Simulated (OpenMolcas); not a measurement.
**A workflow on HBS (hydrogen boron sulfide)**

Aim: the energy (HF/ANO-RCC-MB), then the vertical excitations (CASSCF(8,8)/ANO-RCC-VDZP), then the vertical excitations (CASPT2(8,8)/ANO-RCC-VDZP) of HBS (hydrogen boron sulfide). 

The results are computed with OpenMolcas 26.06.

## 1. Starting point

HBS has 3 atoms, charge 0, and is taken as a singlet. SMILES: `B=S`. Geometry: relaxed at PBE0-D4/def2-TZVP.

Bond lengths: B1–S2 1.598 Å, B1–H3 1.175 Å. Angles: S2–B1–H3 180.0°.

## 2. The energy at HF/ANO-RCC-MB (DKH2) (run 1)

step1.inp

```
&GATEWAY
 Coord
 3
 angstrom
 B       -0.038660      -0.014560       0.134750
 S        0.399170       0.147640      -1.393290
 H       -0.360510      -0.133080       1.258530
 Basis=ANO-RCC-MB
 Group=NoSym

&SEWARD

&SCF
 PrOrbitals=0
```

The run is started by

```bash
export MOLCAS_MEM=1860
pymolcas step1.inp > step1.log
```

The log of the run:

```text
--- Start Module: gateway ---
[...]
--- Stop Module: gateway /rc=_RC_ALL_IS_WELL_ ---
--- Start Module: seward ---
[...]
      Basis functions           15
--- Stop Module: seward /rc=_RC_ALL_IS_WELL_ ---
--- Start Module: scf ---
[...]
       Convergence after   8 Iterations
[...]
::    Total SCF energy                               -423.8086091609
[...]
      Total spin, S                                     0.0000000000
[...]
      Total electronic charge=   22.000000
      Total            charge=   -0.000000
[...]
      Dipole Moment (debye):
      Origin of the operator (angstrom)=    0.2722    0.1006   -0.9501
                   X= -4.4517E-01               Y= -1.6508E-01               Z=  1.5535E+00           Total=  1.6245E+00
      Quadrupole Moment (debye*angstrom):
[...]
--- Stop Module: scf /rc=_RC_ALL_IS_WELL_ ---
[...]
```

Run time: 1.6 s. Hardware: 1 thread of Arm Neoverse V2, shared host; peak memory 0.37 GiB.

## 3. The excited states at CASSCF(8,8)/ANO-RCC-VDZP (DKH2, 3 states averaged) (run 2)

step2.inp

```
&GATEWAY
  Coord
  3
  angstrom
  B       -0.038660      -0.014560       0.134750
  S        0.399170       0.147640      -1.393290
  H       -0.360510      -0.133080       1.258530
  Basis = ANO-RCC-MB
  Group = NoSym

&SEWARD

&RASSCF
  FileOrb = $CurrDir/step1.ScfOrb
  Spin = 1
  Nactel = 8 0 0
  Inactive = 7
  Ras2 = 8
  CIRoot = 3 3 1
  OrbListing = Nothing
>>> COPY $Project.RunFile RUNFIL1
>>> COPY $Project.RasOrb INPORB

&GATEWAY
  Coord
  3
  angstrom
  B       -0.038660      -0.014560       0.134750
  S        0.399170       0.147640      -1.393290
  H       -0.360510      -0.133080       1.258530
  Basis = ANO-RCC-VDZP
  Group = NoSym

&SEWARD
>>> COPY $Project.RunFile RUNFIL2

&EXPBAS

&RASSCF
  FileOrb = $Project.ExpOrb
  Spin = 1
  Nactel = 8 0 0
  Inactive = 7
  Ras2 = 8
  CIRoot = 3 3 1
  OrbListing = Nothing
  OrbAppear = Compact
```

The run is started by

```bash
export MOLCAS_MEM=1860
pymolcas step2.inp > step2.log
```

The log of the run:

```text
--- Start Module: gateway ---
[...]
      Basis functions           15
[...]
      Number of active orbitals                  8
[...]
      Spin quantum number                      0.0
[...]
      Active orbitals                            8
[...]
      Number of CSFs                          1764
[...]
      Number of root(s) required                 3
[...]
      Convergence after  8 iterations
[...]
      Natural orbitals and occupation numbers for root  1
      sym 1:   1.974499   1.978418   1.941600   1.941600   0.061231   0.061231   0.029550   0.011870
      Natural orbitals and occupation numbers for root  2
      sym 1:   1.974293   1.982347   1.495031   1.495039   0.508010   0.508002   0.026717   0.010562
      Natural orbitals and occupation numbers for root  3
      sym 1:   1.970960   1.982654   1.496834   1.496826   0.507537   0.507544   0.027197   0.010449
      ************************************************************************************************************************
      *                                                    Final results                                                     *
[...]
::    RASSCF root number  1 Total energy:   -423.89425086
::    RASSCF root number  2 Total energy:   -423.66457274
::    RASSCF root number  3 Total energy:   -423.65944419
[...]
      Basis functions           37
[...]
      Convergence after 14 iterations
[...]
::    RASSCF root number  1 Total energy:   -423.99766958
::    RASSCF root number  2 Total energy:   -423.78295083
::    RASSCF root number  3 Total energy:   -423.77850640
[...]
      Dipole Moment (debye):
      Origin of the operator (angstrom)=    0.2722    0.1006   -0.9501
                   X= -1.1344E-01               Y= -4.1814E-02               Z=  3.9604E-01           Total=  4.1409E-01
      Quadrupole Moment (debye*angstrom):
[...]
```

Wall time 6.6 s (1 thread of Arm Neoverse V2, shared host); peak memory 0.38 GiB.

The roots found:

| excited state | energy (eV) |
| --- | --- |
| 1 | 5.843 |
| 2 | 5.964 |

## 4. The vertical excitations at CASPT2(8,8)/ANO-RCC-VDZP (DKH2, ipea shift 0.25 Eh, pt2 variant MS, 3 states averaged) (run 3)

step3.input

```
&GATEWAY
  Coord
  3
  angstrom
  B       -0.038660      -0.014560       0.134750
  S        0.399170       0.147640      -1.393290
  H       -0.360510      -0.133080       1.258530
  Basis = ANO-RCC-VDZP
  Group = NoSym

&SEWARD

&RASSCF
  FileOrb = $CurrDir/step2.RasOrb
  Spin = 1
  Nactel = 8 0 0
  Inactive = 7
  Ras2 = 8
  CIRoot = 3 3 1
  OrbListing = Nothing
  OrbAppear = Compact

&CASPT2
  Multistate = all
  Imaginary = 0.2

&RASSI
  NrOfJobIphs = 1 all
  IphNames
  JOBMIX
  EJob
```

The run is started by

```bash
export MOLCAS_MEM=1860
pymolcas step3.input > step3.log
```

The log of the run:

```text
[...]
      Basis functions           37
[...]
      Number of active orbitals                  8
[...]
      Spin quantum number                      0.0
[...]
      Active orbitals                            8
[...]
      Number of CSFs                          1764
[...]
      Number of root(s) required                 3
[...]
      Convergence after  6 iterations
[...]
      Natural orbitals and occupation numbers for root  1
      sym 1:   1.974853   1.977592   1.951362   1.951362   0.051200   0.051200   0.027004   0.015426
      Natural orbitals and occupation numbers for root  2
      sym 1:   1.975776   1.980725   1.494805   1.494815   0.507661   0.507651   0.024180   0.014386
      Natural orbitals and occupation numbers for root  3
      sym 1:   1.973625   1.980810   1.496395   1.496394   0.507099   0.507098   0.024322   0.014258
      ************************************************************************************************************************
      *                                                    Final results                                                     *
[...]
::    RASSCF root number  1 Total energy:   -423.99767041
::    RASSCF root number  2 Total energy:   -423.78295044
[...]
::    MS-CASPT2 Root  3     Total energy:   -423.93047902
[...]
::    RASSI State    1     Total energy:    -424.14209448443921
::    RASSI State    2     Total energy:    -423.93475071499267
::    RASSI State    3     Total energy:    -423.93047902484761
[...]
  SPIN-FREE ENERGIES:
  (Shifted by EMIN (a.u.) =       -424.1420944844)
 SF State       Relative EMIN(au)   Rel lowest level(eV)    D:o, cm**(-1)
     1             0.0000000000        0.0000000000              0.0000
     2             0.2073437694        5.6421113961          45506.6974
     3             0.2116154596        5.7583500066          46444.2250
[...]
```

It took 6.6 s on 1 thread of Arm Neoverse V2, shared host; peak memory 0.38 GiB.

The roots found:

| excited state | energy (eV) | strength |
| --- | --- | --- |
| 1 | 5.642 | 0.0000 |
| 2 | 5.758 | 0.0000 |

## 5. Outcome

```
                                                                          quantity          value
                                                run 1, HF/ANO-RCC-MB: total energy  -423.80861 Eh
                                               run 1, HF/ANO-RCC-MB: dipole moment         1.62 D
                                                 run 1, HF/ANO-RCC-MB: HOMO energy      -12.35 eV
                                                 run 1, HF/ANO-RCC-MB: LUMO energy        1.99 eV
                                               run 1, HF/ANO-RCC-MB: HOMO–LUMO gap       14.34 eV
                  run 2, CASSCF(8,8)/ANO-RCC-VDZP: energy of the lowest of 3 roots  -423.99767 Eh
                   run 2, CASSCF(8,8)/ANO-RCC-VDZP: dipole moment (CASSCF density)         0.91 D
run 2, CASSCF(8,8)/ANO-RCC-VDZP: lowest excitation energy within this active space        5.84 eV
                  run 3, CASPT2(8,8)/ANO-RCC-VDZP: energy of the lowest of 3 roots  -424.14209 Eh
                   run 3, CASPT2(8,8)/ANO-RCC-VDZP: dipole moment (CASSCF density)         0.91 D
run 3, CASPT2(8,8)/ANO-RCC-VDZP: lowest excitation energy within this active space        5.64 eV
```
